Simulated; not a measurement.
Here is a job for the program. It holds a silicon atom in a septet, a highly excited state with a hole in the 2p shell; the ground state is a triplet.
Input:
```yaml
crystal:
  periodic: [false, false, false]
  atoms:
    - {symbol: Si, position_ang: [0.00000000, 0.00000000, 0.00000000]}
basis:
  gaussian:
    orbitals: aug-cc-pVDZ
hamiltonian:
  xc: pbe
magnetization: {spin_polarized: true, initial_magnetization: 6}
```

Predict the number of basis functions from the program with PBE/aug-cc-pVDZ.

27

What total energy does PBE/aug-cc-pVDZ give?

-285.1012 Eh
